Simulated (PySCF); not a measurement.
**HF/jun-cc-pV(D+d)Z (sfX2C, density fitting with def2-universal-jkfit) run of BNH3F (SMILES NBF)**

Aim: the energy difference between two shapes of BNH3F at HF/jun-cc-pV(D+d)Z (sfX2C, density fitting with def2-universal-jkfit), from 2 runs. Input form: a Python script.

The results are computed with PySCF 2.14.0.

## Step 1: The structure to begin with

BNH3F: 6 atoms, total charge 0, spin state singlet. As SMILES, `NBF`. The coordinates come from a PBE0-D4/def2-TZVP relaxation. This is one conformer, not always the lowest.

Bond lengths: N1–B2 1.389 Å, B2–F3 1.337 Å, N1–H4 1.004 Å, N1–H5 1.006 Å, B2–H6 1.196 Å. Angles: N1–B2–F3 119.2°, N1–B2–H6 121.8°, F3–B2–H6 119.0°, B2–N1–H4 122.4°, B2–N1–H5 122.9°, H4–N1–H5 114.6°.

## Step 2: Energy and one-electron properties at HF/jun-cc-pV(D+d)Z (sfX2C, density fitting with def2-universal-jkfit)

input.py reads:

```python
import numpy
from pyscf import gto, scf, lo

molecule = gto.M(
    atom=[
    ('N', (-0.426400, 0.101100, -0.582100)),
    ('B', (0.415700, -0.151700, 0.493800)),
    ('F', (0.446700, 0.710400, 1.515900)),
    ('H', (-0.487800, -0.513300, -1.373400)),
    ('H', (-1.022000, 0.910700, -0.632200)),
    ('H', (1.115700, -1.121200, 0.531800)),
],
    charge=0,
    basis='jun-cc-pv(d+d)z',
    max_memory=1860,
    verbose=4,
)

calc0 = molecule.RHF()
calc0 = calc0.sfx2c1e()
calc0 = calc0.density_fit(auxbasis='def2-universal-jkfit')
calc0.kernel()

energy = calc0.e_tot
print('E = %.10f Eh' % energy)
dip = calc0.dip_moment()
pop, q = calc0.mulliken_pop()
quad = calc0.quad_moment()
occ = calc0.mo_coeff[:, calc0.mo_occ > 0]
iaos = lo.vec_lowdin(lo.iao.iao(molecule, occ), calc0.get_ovlp())
c = iaos.T @ calc0.get_ovlp() @ occ
pop_iao, q_iao = scf.hf.mulliken_pop(lo.iao.reference_mol(molecule), (c * calc0.mo_occ[calc0.mo_occ > 0]) @ c.T, numpy.eye(c.shape[0]), verbose=0)
print('IAO charges', numpy.round(q_iao, 4))
```

Command:

```sh
$ OMP_NUM_THREADS=1 python input.py
```

The log of the run:

```text
PySCF version 2.14.0

[INPUT] num. atoms = 6
[INPUT] num. electrons = 24
[INPUT] charge = 0
[INPUT] spin (= nelec alpha-beta = 2S) = 0
[INPUT] symmetry False subgroup None
[INPUT] Mole.unit = angstrom
[INPUT] Symbol           X                Y                Z      unit          X                Y                Z       unit  Magmom
[INPUT]  1 N     -0.426400000000   0.101100000000  -0.582100000000 AA   -0.805779219515   0.191051311194  -1.100009577109 Bohr   0.0
[INPUT]  2 B      0.415700000000  -0.151700000000   0.493800000000 AA    0.785559149982  -0.286671453097   0.933146760310 Bohr   0.0
[INPUT]  3 F      0.446700000000   0.710400000000   1.515900000000 AA    0.844140659843   1.342461438891   2.864635832228 Bohr   0.0
[INPUT]  4 H     -0.487800000000  -0.513300000000  -1.373400000000 AA   -0.921808403563  -0.969996419739  -2.595349859478 Bohr   0.0
[INPUT]  5 H     -1.022000000000   0.910700000000  -0.632200000000 AA   -1.931300099305   1.720973581641  -1.194684855950 Bohr   0.0
[INPUT]  6 H      1.115700000000  -1.121200000000   0.531800000000 AA    2.108367437177  -2.118760930862   1.004956353044 Bohr   0.0

nuclear repulsion = 65.1806224003116
number of shells = 21
number of NR pGTOs = 111
number of NR cGTOs = 69
basis = jun-cc-pv(d+d)z
ecp = {}

******** <class 'pyscf.df.df_jk.DFsfX2C1eRHF'> ********
method = DFsfX2C1eRHF
initial guess = minao
damping factor = 0
level_shift factor = 0
DIIS = <class 'pyscf.scf.diis.CDIIS'>
diis_start_cycle = 1
diis_space = 8
diis_damp = 0
SCF conv_tol = 1e-09
SCF conv_tol_grad = None
SCF max_cycles = 50
direct_scf = False

******** <class 'pyscf.x2c.sfx2c1e.SpinFreeX2CHelper'> ********
approx = 1e
xuncontract = 1
Set gradient conv threshold to 3.16228e-05
Initial guess from minao.
******** <class 'pyscf.df.df.DF'> ********
auxbasis = def2-universal-jkfit
init E= -180.781582757355
  HOMO = -0.334706620484899  LUMO = 0.0391324150903012  gap/eV = 10.17268
cycle= 1 E= -180.505267250727  delta_E= 0.276  |g|= 0.447  |ddm|= 2.05
  HOMO = -0.451232459086016  LUMO = 0.0414611585012237  gap/eV = 13.40688
cycle= 2 E= -180.54518734667  delta_E= -0.0399  |g|= 0.234  |ddm|= 0.51
  HOMO = -0.450280674280163  LUMO = 0.0440584653875549  gap/eV = 13.45165
cycle= 3 E= -180.554059566986  delta_E= -0.00887  |g|= 0.0459  |ddm|= 0.139
  HOMO = -0.445973222034283  LUMO = 0.0453899265946776  gap/eV = 13.37067
cycle= 4 E= -180.554677050443  delta_E= -0.000617  |g|= 0.00712  |ddm|= 0.0508
  HOMO = -0.444388229339674  LUMO = 0.0455092156842358  gap/eV = 13.33079
cycle= 5 E= -180.554697774483  delta_E= -2.07e-05  |g|= 0.00259  |ddm|= 0.0116
  HOMO = -0.445202475420241  LUMO = 0.0454449926931648  gap/eV = 13.35120
cycle= 6 E= -180.55469957927  delta_E= -1.8e-06  |g|= 0.000615  |ddm|= 0.00263
  HOMO = -0.445022716383145  LUMO = 0.0454512709420962  gap/eV = 13.34648
cycle= 7 E= -180.55469976406  delta_E= -1.85e-07  |g|= 0.000142  |ddm|= 0.00107
  HOMO = -0.445029211115626  LUMO = 0.0454536511078585  gap/eV = 13.34672
cycle= 8 E= -180.554699774749  delta_E= -1.07e-08  |g|= 3.14e-05  |ddm|= 0.000264
  HOMO = -0.445021129850492  LUMO = 0.0454531964561102  gap/eV = 13.34649
cycle= 9 E= -180.554699775238  delta_E= -4.9e-10  |g|= 6.41e-06  |ddm|= 5.05e-05
  HOMO = -0.445021975370477  LUMO = 0.0454531126923676  gap/eV = 13.34651
Extra cycle  E= -180.554699775258  delta_E= -1.95e-11  |g|= 2.63e-06  |ddm|= 1.03e-05
converged SCF energy = -180.554699775258
E = -180.5546997753 Eh
Dipole moment(X, Y, Z, Debye): -1.02698, -0.51328, -2.23792
 ** Mulliken pop  **
pop of  0 N 1s            2.00355
pop of  0 N 2s            0.71961
pop of  0 N 3s            0.59609
pop of  0 N 4s            0.13508
pop of  0 N 2px           0.84726
pop of  0 N 2py           0.77711
pop of  0 N 2pz           0.81353
pop of  0 N 3px           0.55009
pop of  0 N 3py           0.42293
pop of  0 N 3pz           0.41151
pop of  0 N 4px           0.05437
pop of  0 N 4py           0.03773
pop of  0 N 4pz           0.04210
pop of  0 N 3dxy          0.00365
pop of  0 N 3dyz          0.00466
pop of  0 N 3dz^2         0.00423
pop of  0 N 3dxz          0.00231
pop of  0 N 3dx2-y2       0.00155
pop of  1 B 1s            2.00650
pop of  1 B 2s            0.56124
pop of  1 B 3s            0.18891
pop of  1 B 4s           -0.01123
pop of  1 B 2px           0.43700
pop of  1 B 2py           0.50017
pop of  1 B 2pz           0.49063
pop of  1 B 3px           0.07463
pop of  1 B 3py           0.09958
pop of  1 B 3pz           0.03221
pop of  1 B 4px          -0.00471
pop of  1 B 4py          -0.00274
pop of  1 B 4pz          -0.00513
pop of  1 B 3dxy          0.03833
pop of  1 B 3dyz          0.05974
pop of  1 B 3dz^2         0.07836
pop of  1 B 3dxz          0.05437
pop of  1 B 3dx2-y2       0.03140
pop of  2 F 1s            2.00203
pop of  2 F 2s            0.89444
pop of  2 F 3s            0.98343
pop of  2 F 4s            0.00866
pop of  2 F 2px           1.15583
pop of  2 F 2py           1.10881
pop of  2 F 2pz           1.08781
pop of  2 F 3px           0.71532
pop of  2 F 3py           0.63489
pop of  2 F 3pz           0.61047
pop of  2 F 4px           0.02836
pop of  2 F 4py           0.00788
pop of  2 F 4pz           0.00822
pop of  2 F 3dxy          0.00043
pop of  2 F 3dyz          0.00224
pop of  2 F 3dz^2         0.00120
pop of  2 F 3dxz          0.00060
pop of  2 F 3dx2-y2       0.00062
pop of  3 H 1s            0.72232
pop of  3 H 2s            0.03159
pop of  3 H 2px           0.01342
pop of  3 H 2py           0.02124
pop of  3 H 2pz           0.02704
pop of  4 H 1s            0.71852
pop of  4 H 2s            0.03343
pop of  4 H 2px           0.02172
pop of  4 H 2py           0.02802
pop of  4 H 2pz           0.01166
pop of  5 H 1s            0.75826
pop of  5 H 2s            0.28829
pop of  5 H 2px           0.00552
pop of  5 H 2py           0.00985
pop of  5 H 2pz           0.00127
 ** Mulliken atomic charges  **
charge of    0N =     -0.42736
charge of    1B =      0.37074
charge of    2F =     -0.25123
charge of    3H =      0.18440
charge of    4H =      0.18665
charge of    5H =     -0.06320
Traceless quadrupole moment (Debye*A):

IAO charges [-0.6407  0.527  -0.4038  0.2837  0.2773 -0.0436]
```

Run time: 1.6 s. Hardware: 1 thread of Intel Xeon Platinum 8259CL at 2.50GHz (Skylake/Cascade Lake), shared host; peak memory 0.14 GiB.

Atomic charges (e):

| atom | Mulliken | IAO |
| --- | --- | --- |
| N1 | -0.427 | -0.641 |
| B2 | +0.371 | +0.527 |
| F3 | -0.251 | -0.404 |
| H4 | +0.184 | +0.284 |
| H5 | +0.187 | +0.277 |
| H6 | -0.063 | -0.044 |

## Step 3: The distorted shape at the same level

calc.py reads:

```python
import numpy
from pyscf import gto, scf, lo

molecule = gto.Mole()
molecule.atom = [
    ('N', (-0.408848, 0.126708, -0.582629)),
    ('B', (0.393831, -0.148281, 0.473049)),
    ('F', (0.468644, 0.680173, 1.511960)),
    ('H', (-0.491559, -0.500656, -1.379082)),
    ('H', (-1.021768, 0.937892, -0.630315)),
    ('H', (1.143349, -1.099550, 0.496710)),
]
molecule.verbose = 4
molecule.max_memory = 1860
molecule.basis = 'jun-cc-pv(d+d)z'
molecule.build()

calc0 = molecule.RHF()
calc0 = calc0.x2c()
calc0 = calc0.density_fit(auxbasis='def2-universal-jkfit')
calc0.kernel()

energy = calc0.e_tot
print(f'total energy: {energy:.8f} hartree')
calc0.analyze()
quad = calc0.quad_moment()
occ = calc0.mo_coeff[:, calc0.mo_occ > 0]
iaos = lo.vec_lowdin(lo.iao.iao(molecule, occ), calc0.get_ovlp())
c = iaos.T @ calc0.get_ovlp() @ occ
pop_iao, q_iao = scf.hf.mulliken_pop(lo.iao.reference_mol(molecule), (c * calc0.mo_occ[calc0.mo_occ > 0]) @ c.T, numpy.eye(c.shape[0]), verbose=0)
print('IAO charges', numpy.round(q_iao, 4))
```

Command:

```sh
$ OMP_NUM_THREADS=1 python calc.py
```

The log of the run:

```text
PySCF version 2.14.0

[INPUT] num. atoms = 6
[INPUT] num. electrons = 24
[INPUT] charge = 0
[INPUT] spin (= nelec alpha-beta = 2S) = 0
[INPUT] symmetry False subgroup None
[INPUT] Mole.unit = angstrom
[INPUT] Symbol           X                Y                Z      unit          X                Y                Z       unit  Magmom
[INPUT]  1 N     -0.408848000000   0.126708000000  -0.582629000000 AA   -0.772610746576   0.239443417791  -1.101009242229 Bohr   0.0
[INPUT]  2 B      0.393831000000  -0.148281000000   0.473049000000 AA    0.744232729364  -0.280210479477   0.893933053499 Bohr   0.0
[INPUT]  3 F      0.468644000000   0.680173000000   1.511960000000 AA    0.885608809921   1.285340687324   2.857190311297 Bohr   0.0
[INPUT]  4 H     -0.491559000000  -0.500656000000  -1.379082000000 AA   -0.928911884065  -0.946102722620  -2.606087283317 Bohr   0.0
[INPUT]  5 H     -1.021768000000   0.937892000000  -0.630315000000 AA   -1.930861682845   1.772359014421  -1.191122722205 Bohr   0.0
[INPUT]  6 H      1.143349000000  -1.099550000000   0.496710000000 AA    2.160616474795  -2.077848360266   0.938645863333 Bohr   0.0

nuclear repulsion = 65.6356351044963
number of shells = 21
number of NR pGTOs = 111
number of NR cGTOs = 69
basis = jun-cc-pv(d+d)z
ecp = {}

******** <class 'pyscf.df.df_jk.DFsfX2C1eRHF'> ********
method = DFsfX2C1eRHF
initial guess = minao
damping factor = 0
level_shift factor = 0
DIIS = <class 'pyscf.scf.diis.CDIIS'>
diis_start_cycle = 1
diis_space = 8
diis_damp = 0
SCF conv_tol = 1e-09
SCF conv_tol_grad = None
SCF max_cycles = 50
direct_scf = False

******** <class 'pyscf.x2c.sfx2c1e.SpinFreeX2CHelper'> ********
approx = 1e
xuncontract = 1
Set gradient conv threshold to 3.16228e-05
[... 1 set-up line as earlier in the session ...]
******** <class 'pyscf.df.df.DF'> ********
auxbasis = def2-universal-jkfit
init E= -180.820306748873
  HOMO = -0.341734491299967  LUMO = 0.0384391928287142  gap/eV = 10.34505
cycle= 1 E= -180.503177558121  delta_E= 0.317  |g|= 0.446  |ddm|= 2.06
  HOMO = -0.458587372207704  LUMO = 0.0395102144722568  gap/eV = 13.55393
cycle= 2 E= -180.542907422045  delta_E= -0.0397  |g|= 0.232  |ddm|= 0.511
  HOMO = -0.456980547727635  LUMO = 0.0425433772151429  gap/eV = 13.59274
cycle= 3 E= -180.551651266627  delta_E= -0.00874  |g|= 0.046  |ddm|= 0.139
  HOMO = -0.453044486708232  LUMO = 0.0440460483888447  gap/eV = 13.52652
cycle= 4 E= -180.55226968352  delta_E= -0.000618  |g|= 0.00697  |ddm|= 0.0509
  HOMO = -0.451427430576926  LUMO = 0.0441619374387185  gap/eV = 13.48567
cycle= 5 E= -180.552290055191  delta_E= -2.04e-05  |g|= 0.00256  |ddm|= 0.0115
  HOMO = -0.452247815589826  LUMO = 0.0441008395937592  gap/eV = 13.50633
cycle= 6 E= -180.552291823869  delta_E= -1.77e-06  |g|= 0.000606  |ddm|= 0.0026
  HOMO = -0.452079663044707  LUMO = 0.0441097927046306  gap/eV = 13.50200
cycle= 7 E= -180.552292001748  delta_E= -1.78e-07  |g|= 0.000132  |ddm|= 0.00105
  HOMO = -0.452084186319016  LUMO = 0.0441126510601073  gap/eV = 13.50220
cycle= 8 E= -180.552292010937  delta_E= -9.19e-09  |g|= 2.78e-05  |ddm|= 0.000247
  HOMO = -0.452077472576513  LUMO = 0.0441122101661815  gap/eV = 13.50201
cycle= 9 E= -180.552292011294  delta_E= -3.57e-10  |g|= 6.02e-06  |ddm|= 4.22e-05
  HOMO = -0.452078392338039  LUMO = 0.0441121447580466  gap/eV = 13.50203
Extra cycle  E= -180.55229201131  delta_E= -1.64e-11  |g|= 2.4e-06  |ddm|= 9.7e-06
converged SCF energy = -180.55229201131
total energy: -180.55229201 hartree
**** SCF Summaries ****
Total Energy =                        -180.552292011310357
Nuclear Repulsion Energy =              65.635635104496259
One-electron Energy =                 -378.835859866898829
Two-electron Energy =                  132.647932751092213
Two-electron Coulomb Energy =          154.386906492238808
DFT Exchange-Correlation Energy =      -21.738973741146594
HOMO-LUMO gap [eV] =                    13.502032244392707
**** MO energy ****
MO #1   energy= -26.3173824606604  occ= 2
MO #2   energy= -15.5850596555354  occ= 2
MO #3   energy= -7.65510805738628  occ= 2
MO #4   energy= -1.60171707269002  occ= 2
MO #5   energy= -1.18240407813505  occ= 2
MO #6   energy= -0.775006521660888 occ= 2
MO #7   energy= -0.712793308386657 occ= 2
MO #8   energy= -0.695981874044286 occ= 2
MO #9   energy= -0.657508098535751 occ= 2
MO #10  energy= -0.631989444744226 occ= 2
MO #11  energy= -0.502969632596101 occ= 2
MO #12  energy= -0.452078392338039 occ= 2
MO #13  energy= 0.0441121447580466 occ= 0
MO #14  energy= 0.0585612744335314 occ= 0
MO #15  energy= 0.0590786500894872 occ= 0
MO #16  energy= 0.0712760905586762 occ= 0
MO #17  energy= 0.151362196686882  occ= 0
MO #18  energy= 0.158966413959116  occ= 0
MO #19  energy= 0.175737592712003  occ= 0
MO #20  energy= 0.215846005695178  occ= 0
MO #21  energy= 0.223976231906451  occ= 0
MO #22  energy= 0.268897869179458  occ= 0
MO #23  energy= 0.277103947597996  occ= 0
MO #24  energy= 0.303035658055541  occ= 0
MO #25  energy= 0.304010501796821  occ= 0
MO #26  energy= 0.342567523107801  occ= 0
MO #27  energy= 0.354193791200818  occ= 0
MO #28  energy= 0.43758577588035   occ= 0
MO #29  energy= 0.508795066914155  occ= 0
MO #30  energy= 0.517362804021896  occ= 0
MO #31  energy= 0.576912528082039  occ= 0
MO #32  energy= 0.625979498440616  occ= 0
MO #33  energy= 0.726192185493975  occ= 0
MO #34  energy= 0.811834644556464  occ= 0
MO #35  energy= 0.907132331548986  occ= 0
MO #36  energy= 0.930771337868283  occ= 0
MO #37  energy= 0.990321380213132  occ= 0
MO #38  energy= 1.0277823804522    occ= 0
MO #39  energy= 1.03062751009994   occ= 0
MO #40  energy= 1.05044710127109   occ= 0
MO #41  energy= 1.16789722555927   occ= 0
MO #42  energy= 1.3132222895746    occ= 0
MO #43  energy= 1.3599793374119    occ= 0
MO #44  energy= 1.3852149271542    occ= 0
MO #45  energy= 1.47663044155603   occ= 0
MO #46  energy= 1.58286579217941   occ= 0
MO #47  energy= 1.74029244366486   occ= 0
MO #48  energy= 1.75431467146414   occ= 0
MO #49  energy= 1.76449598312421   occ= 0
MO #50  energy= 1.84198595347477   occ= 0
MO #51  energy= 1.89712779310913   occ= 0
MO #52  energy= 1.90461162812384   occ= 0
MO #53  energy= 1.96523872445412   occ= 0
MO #54  energy= 2.08306663047815   occ= 0
MO #55  energy= 2.20313762440398   occ= 0
MO #56  energy= 2.40541035479441   occ= 0
MO #57  energy= 2.52949684417929   occ= 0
MO #58  energy= 2.53818679585157   occ= 0
MO #59  energy= 2.56433247572412   occ= 0
MO #60  energy= 2.60156655882835   occ= 0
MO #61  energy= 2.79070041371495   occ= 0
MO #62  energy= 3.01176717933735   occ= 0
MO #63  energy= 3.19450387213012   occ= 0
MO #64  energy= 3.38809204488087   occ= 0
MO #65  energy= 4.02260174167578   occ= 0
MO #66  energy= 4.05567545487468   occ= 0
MO #67  energy= 4.17997453280582   occ= 0
MO #68  energy= 4.41776959300896   occ= 0
MO #69  energy= 4.55691637288625   occ= 0
 ** Mulliken pop on meta-lowdin orthogonal AOs  **
 ** Mulliken pop  **
pop of  0 N 1s            1.99999
pop of  0 N 2s            1.23456
pop of  0 N 3s            0.00235
pop of  0 N 4s            0.00072
pop of  0 N 2px           1.50126
pop of  0 N 2py           1.33784
pop of  0 N 2pz           1.37276
pop of  0 N 3px           0.01153
pop of  0 N 3py           0.00730
pop of  0 N 3pz           0.00628
pop of  0 N 4px           0.00072
pop of  0 N 4py           0.00105
pop of  0 N 4pz           0.00103
pop of  0 N 3dxy          0.00152
pop of  0 N 3dyz          0.00151
pop of  0 N 3dz^2         0.00116
pop of  0 N 3dxz          0.00213
pop of  0 N 3dx2-y2       0.00058
pop of  1 B 1s            1.99990
pop of  1 B 2s            0.72104
pop of  1 B 3s            0.00843
pop of  1 B 4s            0.00061
pop of  1 B 2px           0.59809
pop of  1 B 2py           0.64357
pop of  1 B 2pz           0.52896
pop of  1 B 3px           0.00699
pop of  1 B 3py           0.00966
pop of  1 B 3pz           0.01348
pop of  1 B 4px           0.00023
pop of  1 B 4py           0.00025
pop of  1 B 4pz           0.00025
pop of  1 B 3dxy          0.00264
pop of  1 B 3dyz          0.00514
pop of  1 B 3dz^2         0.00601
pop of  1 B 3dxz          0.00547
pop of  1 B 3dx2-y2       0.00355
pop of  2 F 1s            2.00000
pop of  2 F 2s            1.77824
pop of  2 F 3s            0.00395
pop of  2 F 4s            0.00167
pop of  2 F 2px           1.91628
pop of  2 F 2py           1.85120
pop of  2 F 2pz           1.81008
pop of  2 F 3px           0.00411
pop of  2 F 3py           0.00313
pop of  2 F 3pz           0.00178
pop of  2 F 4px           0.00300
pop of  2 F 4py           0.00246
pop of  2 F 4pz           0.00196
pop of  2 F 3dxy          0.00030
pop of  2 F 3dyz          0.00218
pop of  2 F 3dz^2         0.00105
pop of  2 F 3dxz          0.00046
pop of  2 F 3dx2-y2       0.00050
pop of  3 H 1s            0.74499
pop of  3 H 2s            0.01134
pop of  3 H 2px           0.00095
pop of  3 H 2py           0.00137
pop of  3 H 2pz           0.00189
pop of  4 H 1s            0.75212
pop of  4 H 2s            0.01172
pop of  4 H 2px           0.00172
pop of  4 H 2py           0.00201
pop of  4 H 2pz           0.00036
pop of  5 H 1s            1.04257
pop of  5 H 2s            0.00487
pop of  5 H 2px           0.00122
pop of  5 H 2py           0.00167
pop of  5 H 2pz           0.00027
 ** Mulliken atomic charges  **
charge of    0N =     -0.48431
charge of    1B =      0.44572
charge of    2F =     -0.38234
charge of    3H =      0.23946
charge of    4H =      0.23207
charge of    5H =     -0.05060
Dipole moment(X, Y, Z, Debye): -1.31062, -0.42882, -2.34254
Traceless quadrupole moment (Debye*A):

IAO charges [-0.6285  0.5222 -0.4046  0.2842  0.2765 -0.0497]
```

Run time: 1.9 s. Hardware: 1 thread of Intel Xeon Platinum 8259CL at 2.50GHz (Skylake/Cascade Lake), shared host; peak memory 0.14 GiB.

Atomic charges (e):

| atom | Mulliken | IAO |
| --- | --- | --- |
| N1 | -0.397 | -0.628 |
| B2 | +0.333 | +0.522 |
| F3 | -0.246 | -0.405 |
| H4 | +0.190 | +0.284 |
| H5 | +0.189 | +0.277 |
| H6 | -0.070 | -0.050 |

## Step 4: Results

At HF/jun-cc-pV(D+d)Z (sfX2C, density fitting with def2-universal-jkfit):

| quantity | value |
| --- | --- |
| first shape: total energy | -180.55470 Eh |
| first shape: dipole moment | 2.52 D |
| first shape: HOMO energy | -12.11 eV |
| first shape: LUMO energy | 1.24 eV |
| first shape: HOMO–LUMO gap | 13.35 eV |
| distorted shape: total energy | -180.55229 Eh |
| distorted shape: dipole moment | 2.72 D |
| distorted shape: HOMO energy | -12.30 eV |
| distorted shape: LUMO energy | 1.20 eV |
| distorted shape: HOMO–LUMO gap | 13.50 eV |
| energy change with the atoms displaced | 0.066 eV |

What this shows: With the atoms displaced the energy rises by 0.07 eV (1.5 kcal/mol). The first shape isn't relaxed at this level, so the change isn't measured from a minimum. Mulliken charges (distorted shape) run from -0.40 on N1 to +0.33 on B2; they depend strongly on the basis.
